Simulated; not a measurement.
System: bromine atom, Br, charge 0, multiplicity 2.

Total electronic energies in hartree. Cores are frozen in the correlated levels unless marked. Open shells are spin-unrestricted. No spin-orbit coupling. The frozen core is the preceding noble-gas configuration, with the filled d and f shells of earlier blocks. Non-relativistic. Basis-set limits of correlation are two-point, X^-3; Hartree-Fock from the larger set (for Q and 5 zeta extrapolated as (X+1)exp(-9√X)).

```json
[
 {"level": "HF/def2-TZVPP", "program": "unnamed code", "energy (Eh)": "-2572.39810"},
 {"level": "HF/def2-TZVPPD", "program": "unnamed code", "energy (Eh)": "-2572.39847"},
 {"level": "HF/aug-cc-pVQZ", "program": "unnamed code", "energy (Eh)": "-2572.44809"},
 {"level": "HF/CBS(cc-pVQZ,cc-pV5Z)", "program": "unnamed code", "energy (Eh)": "-2572.4484"},
 {"level": "RI-HF/def2-TZVPP", "program": "unnamed code", "energy (Eh)": "-2572.39807"},
 {"level": "RI-HF/def2-QZVPP", "program": "unnamed code", "energy (Eh)": "-2572.44768"},
 {"level": "B3LYP/def2-TZVPD", "program": "unnamed code", "energy (Eh)": "-2574.14138"},
 {"level": "wB97X-V/def2-TZVPD", "program": "unnamed code", "energy (Eh)": "-2573.87421"},
 {"level": "wB97X/def2-TZVPD", "program": "unnamed code", "energy (Eh)": "-2574.14104"},
 {"level": "PBE-QIDH/def2-TZVPD", "program": "unnamed code", "energy (Eh)": "-2573.46289"},
 {"level": "MP2/aug-cc-pVDZ", "program": "unnamed code", "energy (Eh)": "-2572.46894"},
 {"level": "MP2/cc-pVTZ", "program": "unnamed code", "energy (Eh)": "-2572.57841"},
 {"level": "MP2/cc-pVQZ", "program": "unnamed code", "energy (Eh)": "-2572.59712"},
 {"level": "MP2/def2-QZVPPD", "program": "unnamed code", "energy (Eh)": "-2572.59765"},
 {"level": "MP2/CBS(cc-pVTZ,cc-pVQZ)", "program": "unnamed code", "energy (Eh)": "-2572.6086"},
 {"level": "RI-MP2/def2-QZVPP", "program": "unnamed code", "energy (Eh)": "-2572.59736"},
 {"level": "RI-MP2/CBS(def2-TZVPPD,def2-QZVPPD)", "program": "unnamed code", "energy (Eh)": "-2572.6090"},
 {"level": "SCS-MP2/6-31G*", "program": "unnamed code", "energy (Eh)": "-2572.17897"},
 {"level": "SCS-MP2/cc-pVDZ", "program": "unnamed code", "energy (Eh)": "-2572.45893"},
 {"level": "SCS-MP2/def2-SVP", "program": "unnamed code", "energy (Eh)": "-2572.17804"},
 {"level": "CCSD/cc-pVTZ", "program": "unnamed code", "energy (Eh)": "-2572.59816"},
 {"level": "CCSD(T)/cc-pVDZ", "program": "unnamed code", "energy (Eh)": "-2572.47590"},
 {"level": "CCSD(T)/CBS(cc-pVQZ,cc-pV5Z)", "program": "unnamed code", "energy (Eh)": "-2572.6337"}
]
```

Totals of different functionals don't rank their quality; only differences between species are comparable.

The program is a first-principles code.
